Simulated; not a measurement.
Ca2NF: from a trial structure to a relaxed crystal

Level of theory: DFT PBE, scalar-relativistic, plane waves, PAW. Cutoff 420 eV, Γ-centred k mesh, Gaussian smearing, no spin polarisation in the final step.

Ca2NF was placed on the sites of a reported ErSi2Ni cell (Cmcm, No. 63), with N in place of Er, F in place of Ni, Ca in place of Si, at a guessed volume.

```
Ca N F
1.0
     1.97227   -8.25570    0.00000
     1.97227    8.25570    0.00000
     0.00000    0.00000    3.93414
Ca N F
4 2 2
Direct
  0.53945 0.46055 0.75000
  0.46055 0.53945 0.25000
  0.25027 0.74973 0.75000
  0.74973 0.25027 0.25000
  0.89447 0.10553 0.75000
  0.10553 0.89447 0.25000
  0.67611 0.32389 0.75000
  0.32389 0.67611 0.25000
```

Cell and atoms relax at zero pressure; the relaxation can't lower the symmetry of the start. After a coarse first stage the cell is made exact in the group found at 0.06 Å.

Energies over the elements count from the elements' standard structures at the same level (F₂, N₂ as molecules), with no empirical corrections.

Describe the relaxed structure.

It keeps Cmcm (No. 63), but not the shape of the type it started on. Conventional cell: a = 3.244 Å, b = 15.720 Å, c = 4.830 Å. Around Ca on Wyckoff site c (2 atoms of the primitive cell) lie 2 N at 2.44 Å, 1 F at 2.54 Å and 2 Ca at 2.79 Å (next N at 2.94 Å); around Ca on Wyckoff site c (2 atoms of the primitive cell) lie 2 N at 2.30 Å and 4 F at 2.46–2.47 Å; N has 4 Ca at 2.30–2.44 Å; F has 5 Ca at 2.46–2.54 Å.

```
Ca N F
1.0
     1.62182   -7.86007    0.00000
     1.62182    7.86007    0.00000
     0.00000    0.00000    4.82953
Ca N F
4 2 2
Direct
  0.54457 0.45543 0.75000
  0.45543 0.54457 0.25000
  0.32435 0.67565 0.75000
  0.67565 0.32435 0.25000
  0.92844 0.07156 0.75000
  0.07156 0.92844 0.25000
  0.70597 0.29403 0.75000
  0.29403 0.70597 0.25000
```

What are its volume, energy, density and gap?

The volume per atom is 15.39 Å³, the density is 3.05 g/cm³ and the energy over the elements is -1.784 eV/atom. The gap on the 8×8×6 mesh is 1.66 eV.

The final run used a 8×8×6 mesh on its 8-atom cell and 0.02 eV smearing. A structure relaxed within its symmetry needn't be a true minimum. The steps took roughly 4 core-minutes in all.